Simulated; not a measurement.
A run for the program: U-PBE/cc-pVTZ on F2, a point of a bond scan (R = 2.793 Å).

Input:
```yaml
crystal:
  periodic: [false, false, false]
  atoms:
    - {symbol: F, position_ang: [-0.00000000, -0.00000000, -0.69823212]}
    - {symbol: F, position_ang: [0.00000000, 0.00000000, 2.09469636]}
basis:
  gaussian:
    orbitals: cc-pVTZ
hamiltonian:
  xc: {name: PBE}
magnetization: {spin_polarized: true, initial_magnetization: 0}
```

It printed:

```
WARN dft: RAYON_NUM_THREADS=1 ignored (pool sized by the plan → 1); use --threads N
Functional definition: PBE
integrals: 0.01 GiB planned
292 factors; their error is unknown
mean field: 0.10 GiB planned
mean field evaluation 1: about -5422.2400 eV, gradient 8.3e0 eV
mean field evaluation 2: about -5421.6342 eV, gradient 1.2e1 eV
mean field evaluation 4: about -5421.7930 eV, gradient 7.3e0 eV
mean field evaluation 8: about -5422.3561 eV, gradient 1.9e-4 eV
mean field evaluation 16: about -5422.5386 eV, gradient 1.4e0 eV
mean field evaluation 32: about -5423.9048 eV, gradient 2.6e-4 eV
mean field evaluation 64: about -5423.9050 eV, gradient 9.2e-6 eV
mean field evaluation 96: about -5423.8852 eV, gradient 4.5e-2 eV
mean field evaluation 128: about -5423.9021 eV, gradient 8.5e-1 eV
mean field evaluation 160: about -5423.9050 eV, gradient 3.2e-3 eV
mean field evaluation 192: about -5421.6877 eV, gradient 1.0e1 eV
mean field evaluation 224: about -5422.3599 eV, gradient 1.4e-4 eV
mean field evaluation 256: about -5423.3897 eV, gradient 7.8e-1 eV
mean field evaluation 288: about -5423.8641 eV, gradient 7.5e-2 eV
mean field evaluation 320: about -5423.2008 eV, gradient 1.9e0 eV
mean field evaluation 352: about -5423.5464 eV, gradient 1.4e1 eV
mean field evaluation 384: about -5418.5103 eV, gradient 1.8e1 eV
mean field evaluation 416: about -5423.8733 eV, gradient 2.7e-2 eV
mean field -5423.90498329 eV, -199.3248316812 hartree, gradient 5.8e-8 eV, S^2 1.002233; 33 other end points of the search recorded, 0 dependent functions left out
reference -5423.90499019 eV, -199.3248319347 hartree; 9, 9 occupied and 51, 51 virtual orbitals, 292 factors
Total energy: -5423.90499019 eV, -199.3248319347 hartree
```

Self-consistency was reached. Its determinant has ⟨S²⟩ = 1.00, a mixture of spin states.

Cost: around 30 core-seconds (rough).
